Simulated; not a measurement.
## Molecular dynamics of H4OSi

Input:

```yaml
crystal:
  periodic: [false, false, false]
  atoms:
    - { symbol: Si, position_ang: [0.16246, 0.039757, -0.3367] }
    - { symbol: O, position_ang: [0.681952, 0.204402, 1.527129] }
    - { symbol: H, position_ang: [0.584772, -0.661383, 1.957582] }
    - { symbol: H, position_ang: [1.512643, 0.004767, 0.535485] }
    - { symbol: H, position_ang: [-0.712275, 1.24951, -0.540271] }
    - { symbol: H, position_ang: [-0.80905, -1.118453, -0.324623] }
basis:
  gaussian: { orbitals: cc-pVDZ }
hamiltonian:
  xc: pbe0
md:
  timestep: 0.5
  n_steps: 200
  ensemble: nve
  temperature: 100.0
  initial_velocities: maxwell_boltzmann
  seed: 3890
```

Command:

```bash
$ dft run input.yaml --threads 1 --pin off --max-ram 2048MiB --backend cpu --events-out ev --progress --plain --runs-dir out
```

It starts at the highest image of a converged band. Of that band: Beside the main top the profile has a ripple of under 15 meV (maxima at images 1, 4), which may be a very shallow well or noise. Neighbouring images differ by up to 2.0 eV, so the band resolves the path poorly. A vibrational analysis at the climbing image gives one clearly imaginary mode, 1464i cm⁻¹: a first-order saddle point.

Output, in part (one step line in 7, the closing report, with atoms numbered from 0):

```
md step     0: t =     0.00 fs  T =   100.0 K  F+E_penalty+E_count = -9981.62295832 eV  E_kin = 0.051704 eV  conserved = -9981.57125432 eV  (23 SCF iters)
md step     7: t =     3.50 fs  T =    97.2 K  F+E_penalty+E_count = -9981.62130333 eV  E_kin = 0.050259 eV  conserved = -9981.57104461 eV  (22 SCF iters)
md step    14: t =     7.00 fs  T =   337.6 K  F+E_penalty+E_count = -9981.74524555 eV  E_kin = 0.174574 eV  conserved = -9981.57067187 eV  (22 SCF iters)
md step    21: t =    10.50 fs  T =  1509.2 K  F+E_penalty+E_count = -9982.35041348 eV  E_kin = 0.780307 eV  conserved = -9981.57010599 eV  (23 SCF iters)
md step    28: t =    14.00 fs  T =  4122.3 K  F+E_penalty+E_count = -9983.70495614 eV  E_kin = 2.131373 eV  conserved = -9981.57358344 eV  (21 SCF iters)
md step    35: t =    17.50 fs  T =  5054.0 K  F+E_penalty+E_count = -9984.18727329 eV  E_kin = 2.613142 eV  conserved = -9981.57413085 eV  (22 SCF iters)
md step    42: t =    21.00 fs  T =  3669.8 K  F+E_penalty+E_count = -9983.46963321 eV  E_kin = 1.897425 eV  conserved = -9981.57220779 eV  (22 SCF iters)
md step    49: t =    24.50 fs  T =  2224.7 K  F+E_penalty+E_count = -9982.72155764 eV  E_kin = 1.150255 eV  conserved = -9981.57130300 eV  (26 SCF iters)
md step    56: t =    28.00 fs  T =  1969.1 K  F+E_penalty+E_count = -9982.58969296 eV  E_kin = 1.018104 eV  conserved = -9981.57158918 eV  (25 SCF iters)
md step    63: t =    31.50 fs  T =  2155.2 K  F+E_penalty+E_count = -9982.68838394 eV  E_kin = 1.114319 eV  conserved = -9981.57406523 eV  (25 SCF iters)
md step    70: t =    35.00 fs  T =  2831.7 K  F+E_penalty+E_count = -9983.03958666 eV  E_kin = 1.464080 eV  conserved = -9981.57550661 eV  (26 SCF iters)
md step    77: t =    38.50 fs  T =  2588.3 K  F+E_penalty+E_count = -9982.91043817 eV  E_kin = 1.338272 eV  conserved = -9981.57216652 eV  (22 SCF iters)
md step    84: t =    42.00 fs  T =  1983.0 K  F+E_penalty+E_count = -9982.59640773 eV  E_kin = 1.025270 eV  conserved = -9981.57113772 eV  (22 SCF iters)
md step    91: t =    45.50 fs  T =  3438.4 K  F+E_penalty+E_count = -9983.34934275 eV  E_kin = 1.777785 eV  conserved = -9981.57155751 eV  (22 SCF iters)
md step    98: t =    49.00 fs  T =  5067.3 K  F+E_penalty+E_count = -9984.19829163 eV  E_kin = 2.620003 eV  conserved = -9981.57828827 eV  (22 SCF iters)
md step   105: t =    52.50 fs  T =  3313.9 K  F+E_penalty+E_count = -9983.28522416 eV  E_kin = 1.713403 eV  conserved = -9981.57182165 eV  (22 SCF iters)
md step   112: t =    56.00 fs  T =  2698.3 K  F+E_penalty+E_count = -9982.96799672 eV  E_kin = 1.395121 eV  conserved = -9981.57287542 eV  (21 SCF iters)
md step   119: t =    59.50 fs  T =  1302.6 K  F+E_penalty+E_count = -9982.24428189 eV  E_kin = 0.673506 eV  conserved = -9981.57077545 eV  (23 SCF iters)
md step   126: t =    63.00 fs  T =  2182.7 K  F+E_penalty+E_count = -9982.70047600 eV  E_kin = 1.128534 eV  conserved = -9981.57194234 eV  (22 SCF iters)
md step   133: t =    66.50 fs  T =  3544.5 K  F+E_penalty+E_count = -9983.40653012 eV  E_kin = 1.832640 eV  conserved = -9981.57389026 eV  (22 SCF iters)
md step   140: t =    70.00 fs  T =  3845.4 K  F+E_penalty+E_count = -9983.56103026 eV  E_kin = 1.988222 eV  conserved = -9981.57280780 eV  (21 SCF iters)
md step   147: t =    73.50 fs  T =  4240.7 K  F+E_penalty+E_count = -9983.76563915 eV  E_kin = 2.192624 eV  conserved = -9981.57301541 eV  (21 SCF iters)
md step   154: t =    77.00 fs  T =  3805.9 K  F+E_penalty+E_count = -9983.54004726 eV  E_kin = 1.967810 eV  conserved = -9981.57223695 eV  (24 SCF iters)
md step   161: t =    80.50 fs  T =  3108.3 K  F+E_penalty+E_count = -9983.18108298 eV  E_kin = 1.607136 eV  conserved = -9981.57394736 eV  (21 SCF iters)
md step   168: t =    84.00 fs  T =  1908.2 K  F+E_penalty+E_count = -9982.55600290 eV  E_kin = 0.986592 eV  conserved = -9981.56941059 eV  (22 SCF iters)
md step   175: t =    87.50 fs  T =  3120.0 K  F+E_penalty+E_count = -9983.18632421 eV  E_kin = 1.613158 eV  conserved = -9981.57316625 eV  (23 SCF iters)
md step   182: t =    91.00 fs  T =  3695.3 K  F+E_penalty+E_count = -9983.48279515 eV  E_kin = 1.910598 eV  conserved = -9981.57219740 eV  (22 SCF iters)
md step   189: t =    94.50 fs  T =  4152.6 K  F+E_penalty+E_count = -9983.72076430 eV  E_kin = 2.147079 eV  conserved = -9981.57368560 eV  (21 SCF iters)
md step   196: t =    98.00 fs  T =  3085.3 K  F+E_penalty+E_count = -9983.16651126 eV  E_kin = 1.595249 eV  conserved = -9981.57126257 eV  (22 SCF iters)
md step   200: t =   100.00 fs  T =  2825.0 K  F+E_penalty+E_count = -9983.03206468 eV  E_kin = 1.460647 eV  conserved = -9981.57141727 eV  (23 SCF iters)
Total energy: -9983.03208707 eV, -366.8696624577 hartree
Atom 0 at     0.168713     0.095437    -0.226420 Å, force    -1.090877    -1.478461    -0.622237 eV/Å
Atom 1 at     0.648231     0.026032     1.528440 Å, force    -1.537730     1.725798    -3.156269 eV/Å
Atom 2 at     0.499870     0.995137     1.516173 Å, force     0.375930     0.095659     1.684079 eV/Å
Atom 3 at     1.170624    -0.630728    -0.829727 Å, force     2.293435    -1.656226    -0.951026 eV/Å
Atom 4 at     0.278836     1.202758    -1.358506 Å, force    -0.406722     0.269342     1.805584 eV/Å
Atom 5 at    -1.012245    -0.812990    -0.793208 Å, force     0.365964     1.043887     1.239868 eV/Å
Dipole moment:    -0.130677     0.395807    -0.034185 e Å
```

All steps were run. The conserved energy stayed within 1.2 meV per atom of its start (net change -0.027 meV per atom), so the integration is sound. The kinetic energy rose, since the run started high on the potential surface and went downhill. A run of 0.1 ps of so small a system gives no equilibrium averages. The orbitals stay closed-shell, which can raise the energy where a bond breaks towards radicals; this wasn't checked here.

Between its relaxed ends the band would form O2–H4 and break Si1–H4. These pairs go: O2–H4 1.31 → 2.50 Å, Si1–H4 1.61 → 1.38 Å. In the last frame they stand as before the step (other bonds may differ from the relaxed reactants and products). These pairs come and go: their bonding changes 6 times, last at 62 of 100 fs, so the outcome isn't settled. It ends as one piece, H4OSi. Pairs count as bonded within 1.25 times the sum of covalent radii (0.12 Å more for H–H).

Last frame:

```xyz
6
Properties=species:S:1:pos:R:3
Si 0.169 0.095 -0.226
O 0.648 0.026 1.528
H 0.500 0.995 1.516
H 1.171 -0.631 -0.830
H 0.279 1.203 -1.359
H -1.012 -0.813 -0.793
```

The run took 77 s on 1 thread of AMD EPYC 9R45 96-Core Processor (Zen 5) (shared host), peak memory 0.11 GiB.
